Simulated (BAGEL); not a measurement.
**C2 (SMILES [C]#[C]) at HF/STO-3G (density fitting with cc-pvqz-jkfit)**

What is the vertical electron affinity of C2 at HF/STO-3G (density fitting with cc-pvqz-jkfit)? 

The calculation is run with BAGEL 1.2.2.

9 further runs of the same task are left out: 6 that didn't finish, 3 set aside as unsound or not needed.

### 1 The structure to begin with

The species is C2 (2 atoms), meant as a singlet with charge 0. SMILES: `[C]#[C]`. The coordinates come from a PBE0-D4/def2-TZVP relaxation.

Bond lengths: C1–C2 1.246 Å.

### 2 The energy at HF/STO-3G (density fitting with cc-pvqz-jkfit)

Contents of input.json:

```json
{ "bagel" : [

{
  "title" : "molecule",
  "basis" : "sto-3g",
  "df_basis" : "cc-pvqz-jkfit",
  "angstrom" : true,
  "geometry" : [
    { "atom" : "C", "xyz" : [    0.000000,    0.000000,   -0.042700 ] },
    { "atom" : "C", "xyz" : [    0.000000,    0.000000,    1.203460 ] }
  ]
},
{
  "title" : "hf",
  "charge" : 0
},
{
  "title" : "print",
  "file" : "orbitals.molden",
  "orbitals" : true
}

]}
```

Started as:

```bash
BAGEL_NUM_THREADS=1 BAGEL input.json > input.out
```

Output:

```text
* using 1 threads per process

  ===============================================================
  ===============================================================

  *** Geometry ***

  { "atom" : "C", "xyz" : [      0.000000,      0.000000,     -0.080691 ] },
  { "atom" : "C", "xyz" : [      0.000000,      0.000000,      2.274210 ] },

  Number of auxiliary basis functions:      212

  Since a DF basis is specified, we compute 2- and 3-index integrals:
    o Being stored without compression. Storage requirement is 0.000 GB

  Number of basis functions:       10
  Number of electrons      :       12

    * METHOD: MOLECULE                             0.02

  *** RHF ***

  === Nuclear Repulsion ===
    15.2872661489

      * DIIS with orbital gradients will be used.

  === RHF iteration (sto-3g) ===
      0        -74.42163116          0.00385225           0.00
      1        -74.42185284          0.00088487           0.00
      2        -74.42187409          0.00022000           0.00
      3        -74.42187564          0.00000719           0.00
      4        -74.42187564          0.00000009           0.00
      5        -74.42187564          0.00000000           0.00
    * SCF iteration converged.

    * Permanent dipole moment:
           (    0.000000,    -0.000000,    -0.000000) a.u.

    * METHOD: HF                                   0.01

    * METHOD: PRINT                                0.00

  ===============================================================
```

It took 0.2 s on 1 thread of Arm Neoverse V2, shared host.

### 3 The doublet anion at the same level

Contents of job.json:

```json
{ "bagel" : [

{
  "title" : "molecule",
  "basis" : "sto-3g",
  "df_basis" : "cc-pvqz-jkfit",
  "angstrom" : true,
  "geometry" : [
    { "atom" : "C", "xyz" : [       0.000000,       0.000000,      -0.042700 ] },
    { "atom" : "C", "xyz" : [       0.000000,       0.000000,       1.203460 ] }
  ]
},

{
  "title" : "uhf",
  "charge" : -1,
  "nopen" : 1
},

{
  "title" : "print",
  "file" : "orbitals.molden",
  "orbitals" : true
}

]}
```

Started as:

```bash
BAGEL_NUM_THREADS=1 BAGEL job.json > job.out
```

Output:

```text
* using 1 threads per process

  ===============================================================
  ===============================================================

  *** Geometry ***

  { "atom" : "C", "xyz" : [      0.000000,      0.000000,     -0.080691 ] },
  { "atom" : "C", "xyz" : [      0.000000,      0.000000,      2.274210 ] },

  Number of auxiliary basis functions:      212

  Since a DF basis is specified, we compute 2- and 3-index integrals:
    o Being stored without compression. Storage requirement is 0.000 GB

  Number of basis functions:       10
  Number of electrons      :       12

    * METHOD: MOLECULE                             0.02

  *** Open-shell HF ***

  === Nuclear Repulsion ===
    15.2872661489

      * DIIS with orbital gradients will be used.

  === UHF iteration (sto-3g) ===
      0        -74.38989164          0.01153821           0.00
      1        -74.39674293          0.00206414           0.00
      2        -74.39726760          0.00041321           0.00
      3        -74.39731727          0.00001232           0.00
      4        -74.39731824          0.00000547           0.00
      5        -74.39731817          0.00000719           0.00
      6        -74.39731829          0.00000054           0.00
      7        -74.39731829          0.00000000           0.00
    * SCF iteration converged.

    * S^2 (UHF) is 0.7586

    * Permanent dipole moment:
           (    0.000000,    -0.000000,    -0.000000) a.u.

    * METHOD: UHF                                  0.02

    * METHOD: PRINT                                0.00

  ===============================================================
```

It took 0.2 s on 1 thread of Arm Neoverse V2, shared host.

### 4 Results

Level: HF/STO-3G (density fitting with cc-pvqz-jkfit).

| quantity | value |
| --- | --- |
| singlet C2: total energy | -74.42188 Eh |
| singlet C2: dipole moment | 0.00 D |
| singlet C2: HOMO energy | -10.03 eV |
| singlet C2: LUMO energy | 0.88 eV |
| singlet C2: HOMO–LUMO gap | 10.90 eV |
| doublet anion: total energy | -74.39732 Eh |
| doublet anion: ⟨S²⟩ | 0.759 |
| vertical electron affinity (to the doublet anion) | -0.668 eV |

**Reading.** The anion lies 0.67 eV (15.4 kcal/mol) above the neutral: the electron isn't bound at this level, and such a value depends on the basis. Without diffuse functions anions come out too high. Hartree–Fock misses the correlation that binds many anions. In a minimal basis such a difference can be off by several eV, whatever the method.
